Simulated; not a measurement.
How the surface energy of the (111) face of bcc Ba moves with the method

No measured value is used here.

Q: Put these levels in order of the surface energy of the (111) face that they give for bcc Ba, smallest first: LDA, PBE, PBEsol.

A: PBE (0.39 J/m²), PBEsol (0.46 J/m²), LDA (0.50 J/m²)

Computed faces are unreconstructed. Each level is taken at its own relaxed cell. The program's density-functional and Hartree–Fock values are scalar-relativistic unless marked +SOC, with PAW data made under PBE.
